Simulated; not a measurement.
Reactions of C3H4FN (`NC1(F)C=C1`).

Calculated with an electronic-structure code (gas phase, PBE0-D4/def2-TZVP geometries, no zero-point term in ΔE). CCSD(T)/CBS adds triple-zeta CCSD(T) − MP2 to the extrapolated MP2 energy (def2 sets, frozen cores). This one scheme is used for every species, atoms too. DFT in def2-TZVPP. Open shells (•) are unrestricted, without spin–orbit coupling. Spin–orbit coupling would lower the free atoms: a little for C, F. Each species was taken in one conformer, which may not be the lowest.

| reaction | ωB97M-V (kcal/mol) | MP2/CBS(def2) (kcal/mol) | r2SCAN-D4 (kcal/mol) | ωB97X-V (kcal/mol) |
| --- | --- | --- | --- | --- |
| `NC1(F)C=C1` + H₂O → `NC1(O)C=C1` + H–F | 4.0 | 1.1 | 4.0 | 4.1 |
| `NC1(F)C=C1` → 3 C• + F• + 4 H• + N• | 876.2 | 894.4 | 874.1 | 875.0 |
| `NC1(F)C=C1` + CH₃OH → `COC1(F)C=C1` + NH₃ | -1.2 | -0.8 | -1.8 | -1.3 |
| `NC1(F)C=C1` + H₂ → `NC1C=C1` + H–F | -10.3 | -15.2 | -9.2 | -9.6 |
| `NC1(F)C=C1` + H₂O → `OC1(F)C=C1` + NH₃ | 1.8 | 3.7 | 1.2 | 1.7 |
| `NC1(F)C=C1` → `N=C1CC1F` | -2.4 | 0.2 | -3.8 | -3.1 |

Give the CCSD(T)/CBS values in the same order. (Best estimate.)

The program gave: 2.0, 868.5, -1.2, -14.1, 2.8, -1.8 kcal/mol.

Largest T1 diagnostic: 0.012, for `N=C1CC1F`.

Wall-clock times of runs on species here (2 to 11 atoms): PBE0-D4/def2-TZVPP single point (11 runs), 0.05 to 3.2 s each; CCSD(T)/def2-TZVPP single point (11 runs), 0.1 s to 3.7 min each. They ran on 2 to 4 threads of various AMD EPYC and Arm Neoverse processors (where recorded). Some hosts were shared with other jobs. The program was a development build.
